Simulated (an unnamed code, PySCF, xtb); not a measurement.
Homolysis of single bonds, series CF3-X. Isolated molecules, 0 K electronic values unless said otherwise. Strings in code marks are SMILES. Quantity: homolytic bond dissociation enthalpy at 298 K (no spin–orbit term). Thermal and zero-point terms are GFN2-xTB rigid-rotor harmonic values (xtb). Level 1: PBE-D3(BJ)/def2-TZVP // B3LYP-D3(BJ)/def2-TZVP (PySCF). Level 2: frozen-core CCSD(T)/def2-TZVPP // B3LYP-D3(BJ)/def2-TZVP (unnamed code).

| case | level 1 (kcal/mol) | level 2 (kcal/mol) |
|---|---|---|
| C–Ge bond of `F[C](F)(F)[GeH3]`, giving `F[C](F)F` and `[GeH3]` | 72.5 | withheld |
| C–Br bond of `FC(F)(F)Br`, giving `F[C](F)F` and `[Br]` | 74.9 | 71.5 |
| F–C bond of `F[C](F)(F)[GeH3]`, giving `F[C](F)[GeH3]` and `[F]` | 123.2 | 118.8 |
| F–C bond of `FC(F)(F)Br`, giving `F[C](F)Br` and `[F]` | 123.2 | 119.4 |
| C–F bond of `CC(F)(F)F`, giving `C[C](F)F` and `[F]` | 128.4 | 125.4 |
| F–C bond of `FC(F)F`, giving `F[CH]F` and `[F]` | 129.2 | 125.3 |
| F–C bond of `FC(F)(F)F`, giving `F[C](F)F` and `[F]` | 130.8 | 128.1 |

### Question
Fit level 2 = a + b·x to the 6 complete rows by least squares, with x = level 1 in kcal/mol. Give a, b and the rms residual, and predict the withheld value.

### Answer
Means of the 6 rows: x̄ = 118.28, ȳ = 114.75 kcal/mol. Σ(x − x̄)² = 2308.6 and Σ(x − x̄)(y − ȳ) = 2309.1, so b = 1.000 and a = ȳ − b·x̄ = -3.53 kcal/mol. The rms residual is 0.57 kcal/mol. At x = 72.5 the line gives 69.0 kcal/mol, outside the range of the fitted rows. The run for C–Ge bond of `F[C](F)(F)[GeH3]`, giving `F[C](F)F` and `[GeH3]` gave 75.3 kcal/mol, so the line is off by 6.3 kcal/mol, more than twice the rms residual.

Codes: unnamed code, PySCF, xtb.
